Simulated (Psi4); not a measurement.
# MP2/aug-cc-pVDZ run of SiH2O2 (SMILES O[Si]O), part 2 of 2

Psi4 1.11.

## 3. The doublet cation, same level

Contents of calc.py:

```python
import psi4

psi4.set_memory('2200 MB')
psi4.set_num_threads(1)
psi4.core.set_output_file('output.dat', False)

m = psi4.geometry("""
1 2
O     -1.443200    -0.105600    -0.275000
Si    -0.212000    -0.791300     0.567700
O      1.036000     0.187500     0.068600
H     -1.231900     0.648900    -0.836100
H      1.901100    -0.013100     0.433400
symmetry c1
no_reorient
no_com
""")

psi4.set_options({
    'reference': 'uhf',
    'puream': True,
    'e_convergence': 1e-09,
    'd_convergence': 1e-08,
    'scf_type': 'pk',
    'num_frozen_docc': 7,
    'mp2_type': 'conv',
    'maxiter': 100,
})

e_tot, wfn = psi4.energy('mp2/aug-cc-pVDZ', return_wfn=True)
print(f'mp2/aug-cc-pVDZ energy: {e_tot:.10f} Eh')
for k, v in sorted(psi4.core.scalar_variables().items()):
    print(f'{k:45s} {v:18.10f}')
```

Launch:

```sh
$ python calc.py
```

output.dat:

```text
=> Loading Basis Set <=

    Name: AUG-CC-PVDZ
    Role: ORBITAL
    Keyword: BASIS

         ---------------------------------------------------------
                                   SCF
                              UHF Reference
                        1 Threads,   2098 MiB Core
         ---------------------------------------------------------

  ==> Geometry <==

    Molecular point group: c1
    Full point group: C1

    Geometry (in Angstrom), charge = 1, multiplicity = 2:

       Center              X                  Y                   Z               Mass
    ------------   -----------------  -----------------  -----------------  -----------------
         O           -1.443200000000    -0.105600000000    -0.275000000000    15.994914619570
         SI          -0.212000000000    -0.791300000000     0.567700000000    27.976926534650
         O            1.036000000000     0.187500000000     0.068600000000    15.994914619570
         H           -1.231900000000     0.648900000000    -0.836100000000     1.007825032230
         H            1.901100000000    -0.013100000000     0.433400000000     1.007825032230

  Running in c1 symmetry.

  Rotational constants: A =      0.61339  B =      0.28419  C =      0.19426 [cm^-1]
  Rotational constants: A =  18389.08216  B =   8519.66727  C =   5823.84915 [MHz]
  Nuclear repulsion =  103.646253627355790

  Charge       = 1
  Multiplicity = 2
  Electrons    = 31
  Nalpha       = 16
  Nbeta        = 15

  ==> Algorithm <==

  SCF Algorithm Type is PK.
  DIIS enabled.
  MOM disabled.
  Fractional occupation disabled.
  Guess Type is SAD.
  Energy threshold   = 1.00e-09
  Density threshold  = 1.00e-08
  Integral threshold = 1.00e-12

  ==> Primary Basis <==

  Basis Set: AUG-CC-PVDZ
    Blend: AUG-CC-PVDZ
    Number of shells: 39
    Number of basis functions: 91
    Number of Cartesian functions: 97
    Spherical Harmonics?: true
    Max angular momentum: 2

  ==> Integral Setup <==

  Using in-core PK algorithm.
   Calculation information:
      Number of atoms:                   5
      Number of AO shells:              39
      Number of primitives:            117
      Number of atomic orbitals:        97
      Number of basis functions:        91

      Integral cutoff                 1.00e-12
      Number of threads:                 1

  Performing in-core PK
  Using 17526782 doubles for integral storage.
  We computed 304356 shell quartets total.
  Whereas there are 304590 unique shell quartets.

  ==> DiskJK: Disk-Based J/K Matrices <==

    J tasked:                  Yes
    K tasked:                  Yes
    wK tasked:                  No
    Memory [MiB]:             1573
    Schwarz Cutoff:          1E-12

  Minimum eigenvalue in the overlap matrix is 8.8585999823E-04.
  Reciprocal condition number of the overlap matrix is 1.2217492205E-04.
    Using symmetric orthogonalization.

  ==> Pre-Iterations <==

  SCF Guess: Superposition of Atomic Densities via on-the-fly atomic UHF (no occupation information).

   -------------------------
    Irrep   Nso     Nmo
   -------------------------
     A         91      91
   -------------------------
    Total      91      91
   -------------------------

  ==> Iterations <==

                        Total Energy        Delta E     RMS |[F,P]|

   @UHF iter SAD:  -438.87586557680277   -4.38876e+02   0.00000e+00
   @UHF iter   1:  -439.41400205271430   -5.38136e-01   6.65234e-03 DIIS/ADIIS
   @UHF iter   2:  -439.51430891077729   -1.00307e-01   4.76477e-03 DIIS/ADIIS
   @UHF iter   3:  -439.58490765521026   -7.05987e-02   5.14851e-04 DIIS/ADIIS
   @UHF iter   4:  -439.58708211527352   -2.17446e-03   1.51105e-04 DIIS/ADIIS
   @UHF iter   5:  -439.58727236370765   -1.90248e-04   7.94432e-05 DIIS
   @UHF iter   6:  -439.58733610296002   -6.37393e-05   3.89426e-05 DIIS
   @UHF iter   7:  -439.58736472517768   -2.86222e-05   2.31821e-05 DIIS
   @UHF iter   8:  -439.58738382058294   -1.90954e-05   9.57716e-06 DIIS
   @UHF iter   9:  -439.58738701328343   -3.19270e-06   2.70640e-06 DIIS
   @UHF iter  10:  -439.58738718514121   -1.71858e-07   9.67026e-07 DIIS
   @UHF iter  11:  -439.58738720272595   -1.75847e-08   4.10514e-07 DIIS
   @UHF iter  12:  -439.58738720582210   -3.09615e-09   1.92369e-07 DIIS
   @UHF iter  13:  -439.58738720659301   -7.70910e-10   8.76932e-08 DIIS
   @UHF iter  14:  -439.58738720677576   -1.82752e-10   3.04584e-08 DIIS
   @UHF iter  15:  -439.58738720679094   -1.51772e-11   1.68797e-08 DIIS
   @UHF iter  16:  -439.58738720679412   -3.18323e-12   6.65473e-09 DIIS
  Energy and wave function converged.

  ==> Post-Iterations <==

   @Spin Contamination Metric:   9.398039894E-03
   @S^2 Expected:                7.500000000E-01
   @S^2 Observed:                7.593980399E-01
   @S   Expected:                5.000000000E-01
   @S   Observed:                5.000000000E-01

    Orbital Energies [Eh]
    ---------------------

    Alpha Occupied:

       1A    -69.191918     2A    -20.856716     3A    -20.825734
       4A     -6.525000     5A     -4.632478     6A     -4.627381
       7A     -4.625244     8A     -1.632970     9A     -1.589587
      10A     -1.029121    11A     -0.967663    12A     -0.871011
      13A     -0.806372    14A     -0.796102    15A     -0.751471
      16A     -0.726218

    Alpha Virtual:

      17A     -0.208014    18A     -0.132797    19A     -0.102370
      20A     -0.090419    21A     -0.062554    22A     -0.054675
      23A     -0.047222    24A     -0.028966    25A      0.007621
      26A      0.033983    27A      0.042112    28A      0.051026
      29A      0.057227    30A      0.067673    31A      0.097268
      32A      0.101261    33A      0.104026    34A      0.105143
      35A      0.150172    36A      0.182067    37A      0.196219
      38A      0.203608    39A      0.224174    40A      0.235360
      41A      0.240516    42A      0.297464    43A      0.298854
      44A      0.336568    45A      0.380800    46A      0.404678
      47A      0.437627    48A      0.450448    49A      0.459472
      50A      0.474076    51A      0.488057    52A      0.517319
      53A      0.624933    54A      0.650905    55A      0.744496
      56A      0.755340    57A      0.817510    58A      0.845674
      59A      0.928783    60A      0.930467    61A      1.002464
      62A      1.004509    63A      1.021807    64A      1.087680
      65A      1.197966    66A      1.246518    67A      1.289085
      68A      1.325154    69A      1.349522    70A      1.479457
      71A      1.543750    72A      1.823852    73A      1.914341
      74A      2.001307    75A      2.059995    76A      2.226109
      77A      2.256311    78A      2.424205    79A      2.466957
      80A      2.666277    81A      2.700951    82A      3.378859
      83A      3.390531    84A      3.405273    85A      3.453024
      86A      3.453151    87A      3.468052    88A      3.501430
      89A      3.510037    90A      3.975848    91A      4.001305

    Beta Occupied:

       1A    -69.184535     2A    -20.848408     3A    -20.822922
       4A     -6.511682     5A     -4.621637     6A     -4.621481
       7A     -4.612602     8A     -1.610602     9A     -1.575330
      10A     -1.001912    11A     -0.949096    12A     -0.807977
      13A     -0.801362    14A     -0.784979    15A     -0.751914

    Beta Virtual:

      16A     -0.290033    17A     -0.156831    18A     -0.107745
      19A     -0.089151    20A     -0.079763    21A     -0.056083
      22A     -0.048509    23A     -0.034046    24A     -0.012092
      25A      0.022135    26A      0.039229    27A      0.044199
      28A      0.053497    29A      0.059692    30A      0.070674
      31A      0.101396    32A      0.101751    33A      0.108806
      34A      0.112791    35A      0.154017    36A      0.192395
      37A      0.208897    38A      0.212949    39A      0.233640
      40A      0.236620    41A      0.244175    42A      0.309526
      43A      0.335323    44A      0.349879    45A      0.389485
      46A      0.410770    47A      0.444934    48A      0.463508
      49A      0.482971    50A      0.484930    51A      0.509134
      52A      0.526077    53A      0.633767    54A      0.666182
      55A      0.749304    56A      0.767614    57A      0.833235
      58A      0.849751    59A      0.929167    60A      0.934914
      61A      1.009999    62A      1.016143    63A      1.026523
      64A      1.097769    65A      1.205251    66A      1.250793
      67A      1.294453    68A      1.326868    69A      1.357404
      70A      1.494110    71A      1.547736    72A      1.824525
      73A      1.914799    74A      2.003569    75A      2.064398
      76A      2.232130    77A      2.259952    78A      2.433691
      79A      2.472403    80A      2.669395    81A      2.703035
      82A      3.387565    83A      3.402270    84A      3.422812
      85A      3.456615    86A      3.464588    87A      3.470468
      88A      3.507578    89A      3.518848    90A      3.980485
      91A      4.006781

    Final Occupation by Irrep:
              A
    DOCC [    15 ]
    SOCC [     1 ]
    NA   [    16 ]
    NB   [    15 ]

  @UHF Final Energy:  -439.58738720679412

   => Energetics <=

    Nuclear Repulsion Energy =            103.6462536273557902
    One-Electron Energy =                -806.5058593943585947
    Two-Electron Energy =                 263.2722185602086711
    Total Energy =                       -439.5873872067941193

  UHF NO Occupations:
  HONO-2 :   14  A 1.9994747
  HONO-1 :   15  A 1.9963348
  HONO-0 :   16  A 1.0000000
  LUNO+0 :   17  A 0.0036652
  LUNO+1 :   18  A 0.0005253
  LUNO+2 :   19  A 0.0003765
  LUNO+3 :   20  A 0.0000569

Computation Completed

Properties will be evaluated at   0.000000,   0.000000,   0.000000 [a0]

Properties computed using the SCF density matrix

 Multipole Moments:

 ------------------------------------------------------------------------------------
     Multipole            Electronic (a.u.)      Nuclear  (a.u.)        Total (a.u.)
 ------------------------------------------------------------------------------------

 L = 1.  Multiply by 2.5417464519 to convert [e a0] to [Debye]
 Dipole X            :         10.9348020          -10.5000742            0.4347278
 Dipole Y            :         17.0787445          -18.4951275           -1.4163831
 Dipole Z            :         -9.9336613           11.1378568            1.2041955
 Magnitude           :                                                    1.9092449

 ------------------------------------------------------------------------------------

	total time  =          4 seconds =       0.07 minutes
 MINTS: Wrapper to libmints.

   Calculation information:
      Number of threads:                 1
      Number of atoms:                   5
      Number of AO shells:              39
      Number of SO shells:              39
      Number of primitives:            117
      Number of atomic orbitals:        97
      Number of basis functions:        91

      Number of irreps:                  1
      Integral cutoff                 1.00e-12
      Number of functions per irrep: [  91 ]

 OEINTS: Overlap, kinetic, potential, dipole, and quadrupole integrals
         stored in file 35.

      Computing two-electron integrals...done
      Computed 8619733 non-zero two-electron integrals.
        Stored in file 33.

  Module OCC Options:
  ----------------------------------------------------------------------------
  ACTIVE                        => (empty)
  BASIS_RELATIVISTIC            => (empty)
  BENCH                         => (empty)
  CACHELEVEL                    => (empty)
  CCL_ENERGY                    => (empty)
  CC_MAXITER                    => (empty)
  CC_TYPE                       => (empty)
  CEPA_OS_SCALE                 => (empty)
  CEPA_SOS_SCALE                => (empty)
  CEPA_SS_SCALE                 => (empty)
  CEPA_TYPE                     => (empty)
  CI_TYPE                       => (empty)
  CUBEPROP_BASIS_FUNCTIONS      => (empty)
  CUBEPROP_FILEPATH             => (empty)
  CUBEPROP_ISOCONTOUR_THRESHOLD => (empty)
  CUBEPROP_ORBITALS             => (empty)
  CUBEPROP_TASKS                => (empty)
  CUBIC_BASIS_TOLERANCE         => (empty)
  CUBIC_BLOCK_MAX_POINTS        => (empty)
  CUBIC_GRID_OVERAGE            => (empty)
  CUBIC_GRID_SPACING            => (empty)
  CUTOFF                        => (empty)
  DDX                           => (empty)
  DEBUG                         => (empty)
  DERTYPE                       => (empty)
  DF_BASIS_CC                   => (empty)
  DIE_IF_NOT_CONVERGED          => (empty)
  DIIS_MAX_VECS                 => (empty)
  DIIS_MIN_VECS                 => (empty)
  DKH_ORDER                     => (empty)
  DOCC                          => (empty)
  DO_DIIS                       => (empty)
  DO_LEVEL_SHIFT                => (empty)
  DO_SCS                        => (empty)
  DO_SOS                        => (empty)
  E3_SCALE                      => (empty)
  EA_POLES                      => (empty)
  EKT_EA                        => (empty)
  EKT_IP                        => (empty)
  EP_EA_POLES                   => (empty)
  EP_IP_POLES                   => (empty)
  EP_MAXITER                    => (empty)
  EXTERNAL_POTENTIAL_SYMMETRY   => (empty)
  E_CONVERGENCE                 => 1e-09           !
  FREEZE_CORE                   => (empty)
  FREEZE_CORE_POLICY            => (empty)
  FROZEN_DOCC                   => (empty)
  FROZEN_UOCC                   => (empty)
  INTEGRAL_PACKAGE              => (empty)
  IP_POLES                      => (empty)
  LEVEL_SHIFT                   => (empty)
  LITERAL_CFOUR                 => (empty)
  LS_THC_BASIS_TOLERANCE        => (empty)
  LS_THC_DF                     => (empty)
  LS_THC_PRUNING_SCHEME         => (empty)
  LS_THC_RADIAL_POINTS          => (empty)
  LS_THC_SPHERICAL_POINTS       => (empty)
  LS_THC_S_EPSILON              => (empty)
  LS_THC_WEIGHTS_TOLERANCE      => (empty)
  MAT_NUM_COLUMN_PRINT          => (empty)
  MAX_MOGRAD_CONVERGENCE        => (empty)
  MAX_RADIAL_MOMENT             => (empty)
  MBIS_D_CONVERGENCE            => (empty)
  MBIS_MAXITER                  => (empty)
  MBIS_PRUNING_SCHEME           => (empty)
  MBIS_RADIAL_POINTS            => (empty)
  MBIS_SPHERICAL_POINTS         => (empty)
  MOGRAD_DAMPING                => (empty)
  MOLDEN_WITH_VIRTUAL           => (empty)
  MO_MAXITER                    => (empty)
  MO_READ                       => (empty)
  MO_STEP_MAX                   => (empty)
  MO_WRITE                      => (empty)
  MP2_OS_SCALE                  => (empty)
  MP2_SOS_SCALE                 => (empty)
  MP2_SOS_SCALE2                => (empty)
  MP2_SS_SCALE                  => (empty)
  MP2_TYPE                      => CONV            !
  MP_TYPE                       => (empty)
  NAT_ORBS                      => (empty)
  NUM_FROZEN_DOCC               => 7               !
  NUM_FROZEN_UOCC               => (empty)
  NUM_GPUS                      => (empty)
  OCC_ORBS_PRINT                => (empty)
  OEPROP                        => (empty)
  OPT_METHOD                    => (empty)
  ORBITAL_OPTIMIZER_PACKAGE     => (empty)
  ORB_OPT                       => FALSE           !
  ORB_RESP_SOLVER               => (empty)
  ORTH_TYPE                     => (empty)
  OS_SCALE                      => (empty)
  PARENT_SYMMETRY               => (empty)
  PCG_BETA_TYPE                 => (empty)
  PCG_CONVERGENCE               => (empty)
  PCG_MAXITER                   => (empty)
  PCM                           => (empty)
  PE                            => (empty)
  PRINT                         => (empty)
  PRINT_NOONS                   => (empty)
  PROPERTIES                    => (empty)
  PROPERTIES_ORIGIN             => (empty)
  PUREAM                        => TRUE            !
  QC_MODULE                     => (empty)
  RAS1                          => (empty)
  RAS2                          => (empty)
  RAS3                          => (empty)
  RAS4                          => (empty)
  RELATIVISTIC                  => (empty)
  RELAXED                       => (empty)
  REMP_A                        => (empty)
  RESTRICTED_DOCC               => (empty)
  RESTRICTED_UOCC               => (empty)
  RMS_MOGRAD_CONVERGENCE        => (empty)
  R_CONVERGENCE                 => (empty)
  SCF_TYPE                      => PK              !
  SCREENING                     => (empty)
  SCS_TYPE                      => (empty)
  SOCC                          => (empty)
  SOS_TYPE                      => (empty)
  SPIN_SCALE_TYPE               => NONE            !
  SS_SCALE                      => (empty)
  SYMMETRIZE                    => (empty)
  TPDM_ABCD_TYPE                => (empty)
  WFN                           => (empty)
  WFN_TYPE                      => OMP2            !
  WRITER_FILE_LABEL             => (empty)
  ZORA_BASIS_TOLERANCE          => (empty)
  ZORA_NR_DEBUG                 => (empty)
  ZORA_PRUNING_SCHEME           => (empty)
  ZORA_RADIAL_POINTS            => (empty)
  ZORA_SPHERICAL_POINTS         => (empty)

 ==============================================================================
 ==============================================================================
 ==============================================================================

                             MP2

 ==============================================================================
 ==============================================================================
 ==============================================================================

	MO spaces per irreps...

	IRREP   FC   AOCC  BOCC  AVIR    BVIR  FV
	==========================================
	   A     7     9     8    75     76     0
	==========================================

	Computing MP2 energy using SCF MOs (Canonical MP2)...
	==============================================================================
	Nuclear Repulsion Energy (a.u.)    :   103.64625362735579
	SCF Energy (a.u.)                  :  -439.58738720679412
	REF Energy (a.u.)                  :  -439.58738720679412
	Alpha-Alpha Contribution (a.u.)    :    -0.06358453584765
	Alpha-Beta Contribution (a.u.)     :    -0.34188652354528
	Beta-Beta Contribution (a.u.)      :    -0.06200516476588
	Scaled_SS Correlation Energy (a.u.):    -0.04186323353784
	Scaled_OS Correlation Energy (a.u.):    -0.41026382825434
	SCS-MP2 Total Energy (a.u.)        :  -440.03951426858629
	SOS-MP2 Total Energy (a.u.)        :  -439.99765103504848
	SCSN-MP2 Total Energy (a.u.)       :  -439.80842507987393
	SCS-MP2-VDW Total Energy (a.u.)    :  -440.08779680723887
	SOS-PI-MP2 Total Energy (a.u.)     :  -440.06602833975751
	MP2 Correlation Energy (a.u.)      :    -0.46747622415881
	MP2 Total Energy (a.u.)            :  -440.05486343095293
	==============================================================================

	total time  =          2 seconds =       0.03 minutes
```

On the terminal:

```text
mp2/aug-cc-pVDZ energy: -440.0548634310 Eh
CURRENT CORRELATION ENERGY                         -0.4674762242
CURRENT ENERGY                                   -440.0548634310
CURRENT REFERENCE ENERGY                         -439.5873872068
DD SOLVATION ENERGY                                 0.0000000000
HF KINETIC ENERGY                                 439.0952218914
HF POTENTIAL ENERGY                              -878.6826090982
HF TOTAL ENERGY                                  -439.5873872068
HF VIRIAL RATIO                                     2.0011208624
MP2 CORRELATION ENERGY                             -0.4674762242
MP2 DOUBLES ENERGY                                 -0.4674762242
MP2 OPPOSITE-SPIN CORRELATION ENERGY               -0.3418865235
MP2 SAME-SPIN CORRELATION ENERGY                   -0.1255897006
MP2 SINGLES ENERGY                                  0.0000000000
MP2 TOTAL ENERGY                                 -440.0548634310
NUCLEAR REPULSION ENERGY                          103.6462536274
ONE-ELECTRON ENERGY                              -806.5058593944
PCM POLARIZATION ENERGY                             0.0000000000
PE ENERGY                                           0.0000000000
SCF ITERATION ENERGY                             -439.5873872068
SCF ITERATIONS                                     16.0000000000
SCF TOTAL ENERGY                                 -439.5873872068
SCS(N)-MP2 CORRELATION ENERGY                      -0.2210378731
SCS(N)-MP2 TOTAL ENERGY                          -439.8084250799
SCS-MP2 CORRELATION ENERGY                         -0.4521270618
SCS-MP2 TOTAL ENERGY                             -440.0395142686
SCS-MP2-VDW CORRELATION ENERGY                     -0.5004096004
SCS-MP2-VDW TOTAL ENERGY                         -440.0877968072
SOS-MP2 CORRELATION ENERGY                         -0.4102638283
SOS-MP2 TOTAL ENERGY                             -439.9976510350
SOS-PI-MP2 CORRELATION ENERGY                      -0.4786411330
SOS-PI-MP2 TOTAL ENERGY                          -440.0660283398
TWO-ELECTRON ENERGY                               263.2722185602
```

It took 9.6 s on 1 thread of AMD EPYC 7R43 (Zen 3), shared host; peak memory 0.49 GiB.

## 4. Outcome

What follows sums up all 2 parts.

Level: MP2/aug-cc-pVDZ, 7 core orbitals frozen.

| quantity | value |
| --- | --- |
| singlet SiH2O2: total energy | -440.40161 Eh |
| singlet SiH2O2: HOMO energy (Hartree–Fock orbitals) | -9.75 eV |
| singlet SiH2O2: LUMO energy (Hartree–Fock orbitals) | 1.00 eV |
| singlet SiH2O2: HOMO–LUMO gap (Hartree–Fock orbitals) | 10.75 eV |
| singlet SiH2O2: correlation energy (7 core orbitals frozen) | -492.4 mEh |
| doublet cation: total energy | -440.05486 Eh |
| doublet cation: HOMO energy (Hartree–Fock orbitals) (highest over α and β) | -19.76 eV |
| doublet cation: LUMO energy (Hartree–Fock orbitals) (lowest over α and β) | -7.89 eV |
| doublet cation: correlation energy (7 core orbitals frozen) | -467.5 mEh |
| doublet cation: ⟨S²⟩ of the reference determinant | 0.759 |
| vertical ionisation energy (to the doublet cation) | 9.436 eV |

**Reading.** Removing an electron at fixed nuclei costs 9.44 eV (218 kcal/mol).
